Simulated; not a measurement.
Two structures of CH2ClF2 (charge -1), singlet, reached by relaxing down either side of one saddle point (PBE0-D4/def2-TZVPD). Energies are electronic, without zero-point energy. Program: an electronic-structure code. Basis: def2-TZVPPD and def2-QZVPPD. Cores are frozen in the correlated methods. Extrapolation: Hartree–Fock as exp(−7.88 √X), correlation as X^−2.97. First:

```json
{"atom": "Cl1", "x (Å)": "0.0255", "y (Å)": "-1.8151", "z (Å)": "0.5964"}
{"atom": "C2", "x (Å)": "0.0557", "y (Å)": "-0.2329", "z (Å)": "-0.2811"}
{"atom": "F3", "x (Å)": "-0.9360", "y (Å)": "-0.2699", "z (Å)": "-1.2357"}
{"atom": "F4", "x (Å)": "-0.0831", "y (Å)": "1.9034", "z (Å)": "1.2757"}
{"atom": "H5", "x (Å)": "1.0117", "y (Å)": "-0.2316", "z (Å)": "-0.8095"}
{"atom": "H6", "x (Å)": "-0.0739", "y (Å)": "0.6460", "z (Å)": "0.4542"}
```

Second:

| atom | x (Å) | y (Å) | z (Å) |
| --- | --- | --- | --- |
| Cl1 | 0.0379 | -2.7066 | 1.0034 |
| C2 | 0.0239 | 0.4653 | -0.1912 |
| F3 | -0.9154 | 0.8433 | -1.1114 |
| F4 | 0.1778 | 1.5178 | 0.6693 |
| H5 | 0.9711 | 0.3159 | -0.7161 |
| H6 | -0.2954 | -0.4357 | 0.3461 |

Task: Which bonds change from the first to the second?

Result: [CH₂ClF ([F][CH2][Cl]) + F]⁻ → [CH₂F₂ ([F][CH2][F]) + Cl]⁻; bonds formed: C2–F4; bonds broken: Cl1–C2.

Task: Give the saddle point's structure and its height above each. (Judge from chemistry; the value comes from the calculation.)

Result: The calculation gives: 34.3 kJ/mol above the first and 158.8 kJ/mol above the second (CCSD(T) at an estimated basis limit (MP2 extrapolated from triple and quadruple zeta, plus CCSD(T) − MP2 in triple zeta)).
```xyz
6
angstrom
Cl 0.0527 -2.1589 0.1040
C -0.0206 -0.0780 -0.0325
F -0.7098 0.0896 -1.1476
F 0.1970 1.9704 0.3010
H 1.0378 0.0841 -0.1061
H -0.5572 0.0928 0.8811
```

T1 diagnostic: at most 0.018.

Labels in which every atom is bracketed show which atoms are joined, not bond orders.

For scale, one of the runs: CCSD(T)/def2-TZVPPD, 202 basis functions, launched by `dft run in.yaml --threads 4 --pin off --events-out ev --progress --plain --max-ram 9574MiB`. Hardware: 4 CPU threads of a Oxide Virtual Turin-like, shared host. Wall time 42 s; peak host memory 2.7 GiB.
